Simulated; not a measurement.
The input, for the program:

```yaml
crystal:
  periodic: [false, false, false]
  atoms:
    - {symbol: N, position_ang: [0.000000, 0.000000, 0.276300]}
    - {symbol: Li, position_ang: [0.000000, 0.000000, -1.833600]}
    - {symbol: H, position_ang: [0.000000, 0.000000, 1.557300]}
basis:
  gaussian: {orbitals: def2-SVP, fitting: {mean_field: def2-universal-jkfit}}
magnetization: {spin_polarized: false, initial_magnetization: 3}
correlation: {method: fic_mrcisd_q, electrons: outside_noble_gas, active_space: {window: {electrons: 5, orbitals: 5}, states: [{multiplicity: 5, weights: [-1, 1]}]}}
accuracy: high
```

```sh
$ dft run in.yaml --threads 1 --pin off --events-out ev --progress --plain --max-ram 2393MiB
```

Task: One thing in this input was set wrong on purpose, beside settings that are merely unusual. What is the gravest fault, and what does the program do?

Result: Impossible set of states or weights. How the run ends: refused.
```
Error: set 0 asks for 2 states and needs as many positive weights; it has [-1.0, 1.0]
```

Run time: the run behind this (3 atoms in its input) lasted 0.03 s of wall time on one thread of Arm Neoverse V2. The host was shared with other jobs. The program was a development build.
